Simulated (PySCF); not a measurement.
**Si2H6 (disilane): SVWN5/aug-cc-pVDZ**

What is the vertical singlet–triplet gap of Si2H6 (disilane) at SVWN5/aug-cc-pVDZ? 

The calculation is run with PySCF 2.14.0.

1 further run of the same task is left out (set aside as unsound or not needed).

### Step 1. The molecule

Si2H6: 8 atoms, total charge 0, spin state singlet. As SMILES, `[SiH3][SiH3]`. The shape is that of a PBE0-D4/def2-TZVP optimisation.

Bond lengths: Si1–Si2 2.338 Å, Si1–H3 1.488 Å, Si1–H4 1.488 Å, Si1–H5 1.488 Å, Si2–H6 1.488 Å, Si2–H7 1.488 Å, Si2–H8 1.488 Å. Some angles: Si1–Si2–H6 110.3°, Si1–Si2–H7 110.3°, Si1–Si2–H8 110.3°, Si2–Si1–H3 110.3°, Si2–Si1–H4 110.3°, Si2–Si1–H5 110.3°, H6–Si2–H7 108.7°, H6–Si2–H8 108.7°, H7–Si2–H8 108.7°, H3–Si1–H4 108.7°.

### Step 2. The energy at SVWN5/aug-cc-pVDZ

Contents of input.py:

```python
from pyscf import gto, dft

mol = gto.M(
    atom='''
Si  -0.340500   0.490200  -1.004900
Si   0.363500  -0.504400   0.991000
H    0.833900   0.948200  -1.794900
H   -1.112900  -0.483900  -1.821900
H   -1.208000   1.664100  -0.717900
H    1.139000   0.468600   1.806300
H    1.228100  -1.680500   0.704000
H   -0.811000  -0.959200   1.782600
''',
    verbose=3,
    basis='aug-cc-pvdz',
    max_memory=1860,
    charge=0,
)

myscf = dft.RKS(mol)
myscf.xc = 'svwn'
myscf.grids.level = 5
myscf.conv_tol = 1e-10
myscf.kernel()
if not myscf.converged:
    myscf = myscf.newton().run(myscf.mo_coeff, myscf.mo_occ)

e_tot = myscf.e_tot
print(f'total energy: {e_tot:.8f} hartree')
```

Started as:

```bash
$ OMP_NUM_THREADS=1 python input.py
```

The program printed:

```text
converged SCF energy = -580.177865471651
total energy: -580.17786547 hartree
```

It took 9.6 s on 1 thread of Arm Neoverse V2, shared host; peak memory 0.38 GiB.

### Step 3. The triplet at the same level

Contents of calc.py:

```python
from pyscf import gto, dft

mol = gto.M(
    atom='''
Si    -0.340500     0.490200    -1.004900
Si     0.363500    -0.504400     0.991000
H      0.833900     0.948200    -1.794900
H     -1.112900    -0.483900    -1.821900
H     -1.208000     1.664100    -0.717900
H      1.139000     0.468600     1.806300
H      1.228100    -1.680500     0.704000
H     -0.811000    -0.959200     1.782600
''',
    spin=2,
    max_memory=1860,
    verbose=4,
    basis='aug-cc-pvdz',
)

ks = dft.UKS(mol)
ks.xc = 'svwn'
ks.grids.level = 5
ks.conv_tol = 1e-10
ks.kernel()
if not ks.converged:
    ks = ks.newton().run(ks.mo_coeff, ks.mo_occ)

e_final = ks.e_tot
print(f'total energy: {e_final:.8f} hartree')
```

Started as:

```bash
$ OMP_NUM_THREADS=1 python calc.py
```

The program printed:

```text
PySCF version 2.14.0

[... 61 lines left out ...]
[... the frontier-level lines of each cycle are left out ...]
[... 11 lines left out ...]
[... 11 lines left out ...]
[... 11 lines left out ...]
[... 11 lines left out ...]
[... 11 lines left out ...]
[... 11 lines left out ...]
[... 11 lines left out ...]
[... 11 lines left out ...]
[... 11 lines left out ...]
[... 5 lines left out ...]

cycle= 20 E= -579.93956160667  delta_E= -6.58e-09  |g|= 5.07e-05  |ddm|= 0.0034


cycle= 21 E= -579.939561611839  delta_E= -5.17e-09  |g|= 1.12e-05  |ddm|= 0.00409


cycle= 22 E= -579.939561611901  delta_E= -6.16e-11  |g|= 1.06e-05  |ddm|= 0.00066


cycle= 23 E= -579.939561612017  delta_E= -1.16e-10  |g|= 4.6e-06  |ddm|= 0.000104


cycle= 24 E= -579.939561612047  delta_E= -2.92e-11  |g|= 2.21e-06  |ddm|= 0.000193


Extra cycle  E= -579.939561612013  delta_E= 3.41e-11  |g|= 5.27e-06  |ddm|= 0.000136
converged SCF energy = -579.939561612013  <S^2> = 2.0025037  2S+1 = 3.0016687
total energy: -579.93956161 hartree
```

It took 44 s on 1 thread of Arm Neoverse V2, shared host; peak memory 0.39 GiB.

### Step 4. Outcome

At SVWN5/aug-cc-pVDZ:

| quantity | value |
| --- | --- |
| singlet: total energy | -580.17787 Eh |
| singlet: dipole moment | 0.00 D |
| singlet: HOMO energy | -7.34 eV |
| singlet: LUMO energy | -0.72 eV |
| singlet: HOMO–LUMO gap | 6.61 eV |
| triplet: total energy | -579.93956 Eh |
| triplet: dipole moment | 0.00 D |
| triplet: HOMO energy (highest over α and β) | -1.41 eV |
| triplet: ⟨S²⟩ | 2.003 |
| vertical energy of the triplet above the singlet | 6.485 eV |

In words: At this shape the triplet lies 6.48 eV (150 kcal/mol) above the singlet.
